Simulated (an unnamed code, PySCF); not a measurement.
This PySCF input computes a r2SCAN/def2-TZVPD energy:

```python
from pyscf import gto, scf, dft

mol = gto.M(
    atom='''
    C    -0.00170870   -0.66567344    0.81387215
    C    -0.00719668    0.66934088    0.81082855
    C     0.00705435   -0.78630365   -0.69668354
    C     0.00060264    0.78315033   -0.70026163
    H    -0.00295721   -1.40814764    1.60151577
    H    -0.01456410    1.41536330    1.59507864
    H    -0.87601309   -1.24870475   -1.14280492
    H     0.89873399   -1.24138698   -1.13309362
    H     0.88851889    1.24355459   -1.13875886
    H    -0.88622818    1.23623681   -1.14847016
    ''',
    basis='def2-tzvpd',
    charge=0,
    spin=0,
    verbose=4,
)

mf = dft.RKS(mol, xc='r2scan').density_fit(auxbasis='def2-universal-jkfit')
mf.grids.level = 4
mf.conv_tol = 1e-9
mf.max_cycle = 100
mf.max_memory = 1500
mf.kernel()
if not mf.converged:
    mf = mf.newton()
    mf.kernel(mf.make_rdm1())
mf.analyze()
```

### Question
Write an input for the same energy in the unnamed code and say what it gives.

### Answer

Unnamed-code input:
```yaml
crystal:
  periodic: [false, false, false]
  atoms:
    - {symbol: C, position_ang: [-0.00170870, -0.66567344, 0.81387215]}
    - {symbol: C, position_ang: [-0.00719668, 0.66934088, 0.81082855]}
    - {symbol: C, position_ang: [0.00705435, -0.78630365, -0.69668354]}
    - {symbol: C, position_ang: [0.00060264, 0.78315033, -0.70026163]}
    - {symbol: H, position_ang: [-0.00295721, -1.40814764, 1.60151577]}
    - {symbol: H, position_ang: [-0.01456410, 1.41536330, 1.59507864]}
    - {symbol: H, position_ang: [-0.87601309, -1.24870475, -1.14280492]}
    - {symbol: H, position_ang: [0.89873399, -1.24138698, -1.13309362]}
    - {symbol: H, position_ang: [0.88851889, 1.24355459, -1.13875886]}
    - {symbol: H, position_ang: [-0.88622818, 1.23623681, -1.14847016]}
basis:
  gaussian:
    orbitals: def2-TZVPD
hamiltonian:
  xc: {name: r2SCAN}
output: {forces: true}
```
It gives -155.92678 Eh, and PySCF -155.92685 Eh, a difference of 0.07 mEh, from the treatment of integrals and grids.
